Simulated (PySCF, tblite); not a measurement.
# C₂H₆N₂: deprotonation, part 2 of 3

tblite 0.8.0 and PySCF 2.14.0. Atoms count from 0. Earlier steps stand in the parts before.

## Step 9: Relaxing the molecule at PBE0-D3(BJ)/def2-SVP

This step treats C₂H₅N₂−, `C=N[N-]C`.

The job: settings as JSON, then the geometry in Å.

```
{"job": {"xc": "PBE0", "basis": "def2-SVP", "d3": "d3bj", "grid": 1, "kind": "geom"}, "charge": -1, "multiplicity": 1}
C      1.925616     0.152842    -0.003412
N      0.738286    -0.341322     0.080207
N     -0.292428     0.413281     0.454234
C     -1.494412    -0.379275     0.463053
H      2.721815    -0.517403    -0.314961
H      2.212313     1.192682     0.213960
H     -2.252327     0.040136    -0.227584
H     -1.321968    -1.431837     0.170770
H     -1.960420    -0.383434     1.468119
```

The log of the run:

```text
step   0  E = -188.28751792  max force = 0.039884
step   1  E = -188.28969678  max force = 0.002828
step   2  E = -188.28972175  max force = 0.002756
step   3  E = -188.28974933  max force = 0.000912
step   4  E = -188.28975012  max force = 0.000535
step   5  E = -188.28975337  max force = 0.000089
optimisation converged
```

Run time: 32 s. Hardware: 1 thread of Intel Xeon at 2.50GHz, shared host; peak memory 0.43 GiB.

The steps of the relaxation:

```csv
step,energy from step 0 (eV),largest force component (eV/Å)
0,0.0000,2.0509
1,-0.0593,0.1454
2,-0.0600,0.1417
3,-0.0607,0.0469
4,-0.0607,0.0275
5,-0.0608,0.0046
```

Distances of close pairs at the start and the end, largest changes first:

```csv
bond,before (Å),after (Å),change (Å)
N1–N2,1.331,1.301,-0.030
C0–N1,1.289,1.311,+0.022
C3–H6,1.108,1.121,+0.013
C3–H8,1.108,1.120,+0.012
N2–C3,1.440,1.429,-0.011
C0–H4,1.086,1.097,+0.011
C3–H7,1.106,1.115,+0.009
C0–H5,1.100,1.107,+0.007
```

The end geometry stands in the next job.

```csv
at the end point,value
point group (found at 0.08 Å tolerance),Cs
"rotational constants (GHz, main isotopes)","47.432, 4.771, 4.456"
```

## Step 10: Harmonic vibrations (C₂H₅N₂−, C=N[N-]C): PBE0-D3(BJ)/def2-SVP

The job: settings as JSON, then the geometry in Å.

```
{"job": {"xc": "PBE0", "basis": "def2-SVP", "d3": "d3bj", "grid": 2, "kind": "hessian"}, "charge": -1, "multiplicity": 1}
C      1.941350     0.114250    -0.035851
N      0.725643    -0.365237     0.062355
N     -0.254303     0.389204     0.465177
C     -1.483718    -0.338954     0.487355
H      2.739758    -0.557029    -0.375197
H      2.186735     1.164687     0.212948
H     -2.263705     0.086440    -0.196684
H     -1.345853    -1.405104     0.192209
H     -1.973588    -0.339770     1.494507
```

The log of the run:

```text
coarse grid: 7400 points
cycle   1  E = -188.2032083826  dE =  3.209e-01  |g| = 4.458e-01  |ddm| = 3.112e+00
cycle   2  E = -188.1642010958  dE =  3.901e-02  |g| = 6.234e-01  |ddm| = 2.356e+00
cycle   3  E = -188.2620046335  dE = -9.780e-02  |g| = 1.652e-01  |ddm| = 1.489e+00
cycle   4  E = -188.2683614357  dE = -6.357e-03  |g| = 4.573e-02  |ddm| = 2.110e-01
cycle   5  E = -188.2688968861  dE = -5.355e-04  |g| = 6.005e-03  |ddm| = 5.650e-02
cycle   6  E = -188.2689041956  dE = -7.310e-06  |g| = 3.146e-03  |ddm| = 1.130e-02
final grid: 71264 points
cycle   7  E = -188.2897548625  dE = -8.112e-06  |g| = 5.865e-03  |ddm| = 1.742e-02
cycle   8  E = -188.2897503074  dE =  4.555e-06  |g| = 7.320e-03  |ddm| = 2.068e-02
cycle   9  E = -188.2897638238  dE = -1.352e-05  |g| = 1.042e-03  |ddm| = 1.088e-02
cycle  10  E = -188.2897640557  dE = -2.319e-07  |g| = 1.190e-04  |ddm| = 1.041e-03
cycle  11  E = -188.2897640571  dE = -1.321e-09  |g| = 8.743e-05  |ddm| = 2.064e-04
cycle  12  E = -188.2897640587  dE = -1.671e-09  |g| = 2.545e-05  |ddm| = 1.049e-04
cycle  13  E = -188.2897640589  dE = -1.677e-10  |g| = 6.890e-06  |ddm| = 3.909e-05
cycle  14  E = -188.2897640589  dE = -1.262e-11  |g| = 3.561e-07  |ddm| = 7.707e-06
converged SCF energy = -188.2897640589

mode    cm-1
  1      70.3
  2     284.9
  3     354.1
  4     504.0
  5     605.1
  6     760.8
  7     980.0
  8    1105.2
  9    1109.8
 10    1185.8
 11    1317.2
 12    1359.0
 13    1429.5
 14    1442.9
 15    1477.7
 16    1574.3
 17    2839.1
 18    2853.7
 19    2953.7
 20    3013.5
 21    3161.9
ZPE 181.729  H(298)-E 197.434  G(298)-E 111.235 kJ/mol  S 289.11 J/(mol K)
```

It took 2.6 min on 1 thread of Intel Xeon at 2.50GHz, shared host; peak memory 1.2 GiB.

Zero-point energy 181.73 kJ/mol (xTB gave 175.41).

## Step 11: Single point (C₂H₅N₂−, C=N[N-]C): wB97X-D3(BJ)/ma-def2-TZVP

Geometry: PBE0-D3(BJ)/def2-SVP.

Settings changed since step 10:

```diff
@@ -1,2 +1,2 @@
-{"job": {"xc": "PBE0", "basis": "def2-SVP", "d3": "d3bj", "grid": 2, "kind": "hessian"}, "charge": -1, "multiplicity": 1}
+{"job": {"kind": "sp", "xc": "wB97X", "basis": "ma-def2-TZVP", "d3": "d3bj", "grid": 2}, "charge": -1, "multiplicity": 1}
 C      1.941350     0.114250    -0.035851
```

The log of the run:

```text
coarse grid: 7400 points
cycle   1  E = -188.7564939955  dE =  3.595e-01  |g| = 4.258e-01  |ddm| = 2.187e+00
cycle   2  E = -188.7660584707  dE = -9.564e-03  |g| = 4.920e-01  |ddm| = 1.375e+00
cycle   3  E = -188.8186233828  dE = -5.256e-02  |g| = 6.620e-02  |ddm| = 7.216e-01
cycle   4  E = -188.8196121536  dE = -9.888e-04  |g| = 3.654e-02  |ddm| = 8.743e-02
cycle   5  E = -188.8199716413  dE = -3.595e-04  |g| = 9.370e-03  |ddm| = 5.830e-02
cycle   6  E = -188.8200176230  dE = -4.598e-05  |g| = 4.555e-03  |ddm| = 3.438e-02
cycle   7  E = -188.8200265052  dE = -8.882e-06  |g| = 2.014e-03  |ddm| = 1.466e-02
final grid: 71264 points
cycle   8  E = -188.8069809331  dE = -2.596e-05  |g| = 2.319e-03  |ddm| = 3.129e-02
cycle   9  E = -188.8069819597  dE = -1.027e-06  |g| = 1.976e-03  |ddm| = 6.036e-03
cycle  10  E = -188.8069828113  dE = -8.516e-07  |g| = 4.345e-04  |ddm| = 2.175e-03
cycle  11  E = -188.8069829326  dE = -1.213e-07  |g| = 3.015e-04  |ddm| = 1.913e-03
cycle  12  E = -188.8069829831  dE = -5.056e-08  |g| = 8.918e-05  |ddm| = 1.475e-03
cycle  13  E = -188.8069829965  dE = -1.333e-08  |g| = 7.305e-05  |ddm| = 1.009e-03
cycle  14  E = -188.8069829996  dE = -3.139e-09  |g| = 1.037e-05  |ddm| = 5.585e-04
converged SCF energy = -188.8069829996
```

Run time: 15 s. Hardware: 1 thread of Intel Xeon at 2.50GHz, shared host; peak memory 0.62 GiB.

## Step 12: Relaxing the molecule with GFN2-xTB

This step treats C₂H₅N₂−, `C=NN[CH2-]`.

The job: settings as JSON, then the geometry in Å.

```
{"job": {"kind": "relax", "xc": "GFN2-xTB", "basis": "xTB"}, "charge": -1, "multiplicity": 1}
C      1.958300     0.139400     0.073600
N      0.796300    -0.427700     0.047500
N     -0.295200     0.270200     0.018300
C     -1.525500    -0.356400     0.416300
H      2.839000    -0.478100     0.088400
H      2.045200     1.243100     0.066700
H     -0.236100     1.279600     0.220900
H     -1.567700    -1.351400    -0.032800
H     -1.585500    -0.520200     1.531900
```

The log of the run:

```text
step      E/eV     max force
  0    -345.96585    1.709
  1    -346.03232    1.191
  2    -346.08507    0.538
  3    -346.10691    0.278
  4    -346.11600    0.315
  5    -346.12604    0.348
  6    -346.13575    0.398
  7    -346.14817    0.468
  8    -346.16471    0.486
  9    -346.18469    0.366
 10    -346.19928    0.338
 11    -346.21190    0.317
 12    -346.22361    0.271
 13    -346.23118    0.227
 14    -346.24065    0.325
 15    -346.25403    0.474
 16    -346.27240    0.494
 17    -346.28988    0.328
 18    -346.30064    0.272
 19    -346.30738    0.261
 20    -346.31067    0.509
 21    -346.31741    0.268
 22    -346.32098    0.105
 23    -346.32297    0.090
 24    -346.32408    0.104
 25    -346.32538    0.093
 26    -346.32643    0.078
 27    -346.32729    0.085
 28    -346.32820    0.096
 29    -346.32932    0.093
 30    -346.33031    0.060
 31    -346.33084    0.043
 32    -346.33103    0.037
 33    -346.33113    0.034
 34    -346.33123    0.030
 35    -346.33131    0.021
 36    -346.33137    0.028
 37    -346.33141    0.021
 38    -346.33146    0.023
 39    -346.33151    0.022
 40    -346.33157    0.020
 41    -346.33163    0.023
 42    -346.33170    0.025
 43    -346.33178    0.024
 44    -346.33185    0.019
 45    -346.33189    0.012
 46    -346.33190    0.010
 47    -346.33191    0.009
```

The steps of the relaxation: (not every step is listed)

```csv
step,energy from step 0 (eV),largest force (eV/Å)
0,0.0000,1.7087
1,-0.0665,1.1908
2,-0.1192,0.5380
3,-0.1411,0.2784
4,-0.1501,0.3154
5,-0.1602,0.3477
6,-0.1699,0.3982
7,-0.1823,0.4683
8,-0.1989,0.4858
11,-0.2461,0.3173
14,-0.2748,0.3250
17,-0.3240,0.3284
20,-0.3448,0.5086
23,-0.3571,0.0899
26,-0.3606,0.0782
29,-0.3635,0.0926
32,-0.3652,0.0372
35,-0.3655,0.0208
38,-0.3656,0.0235
41,-0.3658,0.0233
42,-0.3659,0.0246
43,-0.3659,0.0242
44,-0.3660,0.0192
45,-0.3660,0.0119
46,-0.3661,0.0101
47,-0.3661,0.0090
```

Distances of close pairs at the start and the end, largest changes first:

```csv
bond,before (Å),after (Å),change (Å)
C0–N1,1.293,1.308,+0.014
C3–H7,1.092,1.106,+0.014
C3–H8,1.129,1.121,-0.008
C0–H5,1.107,1.099,-0.008
C0–H4,1.076,1.077,+0.002
N1–N2,1.296,1.297,+0.001
N2–H6,1.031,1.032,+0.001
N2–C3,1.437,1.436,-0.000
```

The next job starts from the end point, and lists it.

## Step 13: Vibrational analysis with GFN2-xTB

The job: settings as JSON, then the geometry in Å.

```
{"job": {"kind": "ir", "xc": "GFN2-xTB", "basis": "xTB"}, "charge": -1, "multiplicity": 1}
C      2.003337     0.180817    -0.049852
N      0.893666    -0.491914     0.111194
N     -0.206713     0.122483     0.418997
C     -1.533176    -0.399573     0.242144
H      2.908781    -0.367027    -0.251623
H      2.074169     1.269082     0.088296
H     -0.167684     1.150485     0.502993
H     -1.446830    -1.500960     0.186692
H     -2.096716    -0.164827     1.181949
```

The log of the run:

```text
mode    cm-1     km/mol
  1     160.9      7.65
  2     220.5     22.09
  3     325.8      7.61
  4     381.8     38.77
  5     537.9      4.09
  6     593.6     39.95
  7     770.9     61.64
  8     935.6    305.01
  9    1009.0    210.41
 10    1103.3     28.26
 11    1186.6     63.52
 12    1283.6     72.76
 13    1405.2    105.33
 14    1445.2      9.01
 15    1494.6     41.36
 16    1608.1    167.80
 17    2582.2    832.35
 18    2779.0    392.56
 19    2789.9    284.40
 20    3027.8    204.23
 21    3064.6    165.93
ZPE 171.701  H(298)-E 188.121  G(298)-E 101.039 kJ/mol  S 292.07 J/(mol K)
```

The strongest bands and the atoms that carry them (share of the mass-weighted mode):

```csv
cm⁻¹,km/mol,atoms
936,305.0,"C3 39 %, H7 15 %, N2 12 %"
1009,210.4,"H8 36 %, H7 14 %, H4 13 %, C3 11 %"
1608,167.8,"N1 48 %, C0 27 %, N2 20 %"
2582,832.4,H8 93 %
2779,392.6,H7 93 %
2790,284.4,H5 93 %
3028,204.2,H6 94 %
3065,165.9,H4 93 %
```

## Step 14: Optimising the geometry at PBE0-D3(BJ)/def2-SVP

This step treats C₂H₅N₂−, `C=NN[CH2-]`.

Settings changed since step 13:

```diff
@@ -1,2 +1,2 @@
-{"job": {"kind": "ir", "xc": "GFN2-xTB", "basis": "xTB"}, "charge": -1, "multiplicity": 1}
+{"job": {"xc": "PBE0", "basis": "def2-SVP", "d3": "d3bj", "grid": 1, "kind": "geom"}, "charge": -1, "multiplicity": 1}
 C      2.003337     0.180817    -0.049852
```

The log of the run:

```text
step   0  E = -188.23552007  max force = 0.019705
step   1  E = -188.23716943  max force = 0.005702
step   2  E = -188.23737137  max force = 0.005041
step   3  E = -188.23767019  max force = 0.001498
step   4  E = -188.23767583  max force = 0.002874
step   5  E = -188.23772317  max force = 0.000900
step   6  E = -188.23776383  max force = 0.000599
step   7  E = -188.23780734  max force = 0.000629
step   8  E = -188.23784487  max force = 0.000559
step   9  E = -188.23785069  max force = 0.000458
step  10  E = -188.23785424  max force = 0.000177
optimisation converged
```

Wall time 51 s (1 thread of Intel Xeon at 2.50GHz, shared host); peak memory 0.42 GiB.

Step by step:

```csv
step,energy from step 0 (eV),largest force component (eV/Å)
0,0.0000,1.0133
1,-0.0449,0.2932
2,-0.0504,0.2592
3,-0.0585,0.0770
4,-0.0587,0.1478
5,-0.0599,0.0463
6,-0.0611,0.0308
7,-0.0622,0.0323
8,-0.0633,0.0287
9,-0.0634,0.0236
10,-0.0635,0.0091
```

Close pairs (by a distance rule), those that changed most:

```csv
bond,before (Å),after (Å),change (Å)
C0–H4,1.077,1.093,+0.016
N2–C3,1.436,1.449,+0.012
C0–H5,1.099,1.108,+0.009
C3–H7,1.106,1.111,+0.005
N2–H6,1.032,1.028,-0.004
N1–N2,1.297,1.293,-0.004
C3–H8,1.121,1.124,+0.003
C0–N1,1.308,1.310,+0.002
```

The next job starts from the end point, and lists it.

```csv
at the end point,value
point group (found at 0.08 Å tolerance),C1
"rotational constants (GHz, main isotopes)","48.357, 4.682, 4.372"
```

## Step 15: Harmonic vibrations (C₂H₅N₂−, C=NN[CH2-]): PBE0-D3(BJ)/def2-SVP

The job: settings as JSON, then the geometry in Å.

```
{"job": {"xc": "PBE0", "basis": "def2-SVP", "d3": "d3bj", "grid": 2, "kind": "hessian"}, "charge": -1, "multiplicity": 1}
C      2.010996     0.179401     0.090592
N      0.883226    -0.441482     0.331891
N     -0.245547     0.189731     0.341912
C     -1.571626    -0.383955     0.236353
H      2.941282    -0.394937     0.102097
H      2.056207     1.268952    -0.108258
H     -0.179239     1.200047     0.165398
H     -1.414712    -1.459870     0.008742
H     -2.042255    -0.361199     1.256536
```

The log of the run:

```text
coarse grid: 7400 points
cycle   1  E = -188.1452242243  dE =  4.208e-01  |g| = 4.702e-01  |ddm| = 3.127e+00
cycle   2  E = -188.1109186697  dE =  3.431e-02  |g| = 5.819e-01  |ddm| = 1.633e+00
cycle   3  E = -188.2082367479  dE = -9.732e-02  |g| = 1.789e-01  |ddm| = 1.035e+00
cycle   4  E = -188.2168425322  dE = -8.606e-03  |g| = 4.203e-02  |ddm| = 2.561e-01
cycle   5  E = -188.2171124786  dE = -2.699e-04  |g| = 2.303e-02  |ddm| = 5.100e-02
cycle   6  E = -188.2172293118  dE = -1.168e-04  |g| = 5.713e-03  |ddm| = 2.530e-02
cycle   7  E = -188.2172354168  dE = -6.105e-06  |g| = 2.205e-03  |ddm| = 6.836e-03
final grid: 71264 points
cycle   8  E = -188.2378564121  dE = -8.202e-06  |g| = 7.574e-03  |ddm| = 2.009e-02
cycle   9  E = -188.2378328523  dE =  2.356e-05  |g| = 1.237e-02  |ddm| = 2.234e-02
cycle  10  E = -188.2378702281  dE = -3.738e-05  |g| = 2.115e-03  |ddm| = 1.380e-02
cycle  11  E = -188.2378713625  dE = -1.134e-06  |g| = 3.924e-04  |ddm| = 2.391e-03
cycle  12  E = -188.2378713951  dE = -3.253e-08  |g| = 1.014e-04  |ddm| = 4.588e-04
cycle  13  E = -188.2378713974  dE = -2.351e-09  |g| = 3.434e-05  |ddm| = 1.576e-04
cycle  14  E = -188.2378713977  dE = -3.088e-10  |g| = 9.068e-06  |ddm| = 5.161e-05
cycle  15  E = -188.2378713978  dE = -2.103e-11  |g| = 1.915e-06  |ddm| = 1.831e-05
converged SCF energy = -188.2378713978

mode    cm-1
  1     174.1
  2     198.4
  3     353.3
  4     489.2
  5     591.4
  6     653.2
  7     728.5
  8     856.7
  9    1043.7
 10    1165.7
 11    1206.4
 12    1299.1
 13    1414.3
 14    1451.5
 15    1495.9
 16    1599.1
 17    2824.3
 18    3006.4
 19    3007.3
 20    3206.7
 21    3365.1
ZPE 180.220  H(298)-E 196.221  G(298)-E 109.821 kJ/mol  S 289.79 J/(mol K)
```

Run time: 2.4 min. Hardware: 1 thread of Intel Xeon at 2.50GHz, shared host; peak memory 1.2 GiB.

Zero-point energy 180.22 kJ/mol (xTB gave 171.70).

(Part 2 of 3 ends here.)
